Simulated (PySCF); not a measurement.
Rock-salt MgS: correlation energy from several methods in one and the same small orbital space (PySCF; 2 atoms at the zone centre, 8 electrons in 21 orbitals, empty ones MP2 natural orbitals of a TZ basis, lattice constant set to 5.46346 Å). Its volume lies 16 % above that of the crystal's usual cell. It tests the methods against each other and lies far from the crystal's limit.

Full CI gives -2.6594 eV per atom.

Problem. What share of it do MP2, CCSD, CCSD(T), CCSDT, CCSDT(Q) recover?

Solution. MP2 76.3 %; CCSD 96.9 %; CCSD(T) 99.3 %; CCSDT 99.7 %; CCSDT(Q) 99.9 %.

| method | E_corr (eV per atom) | share of full CI (%) | error (meV) |
|---|---|---|---|
| MP2 | -2.0297 | 76.3 | 630 |
| CCSD | -2.5770 | 96.9 | 82 |
| CCSD(T) | -2.6409 | 99.3 | 19 |
| CCSDT | -2.6527 | 99.7 | 7 |
| CCSDT(Q) | -2.6579 | 99.9 | 2 |
| full CI | -2.6594 | 100.0 | 0 |

The Hartree–Fock determinant has a weight of 0.88 in the full CI state.

MP2, (T) and (Q) use filled levels shifted down by the Madelung term, which in so small a cell is a large part of the gap, so these rows hang on it.
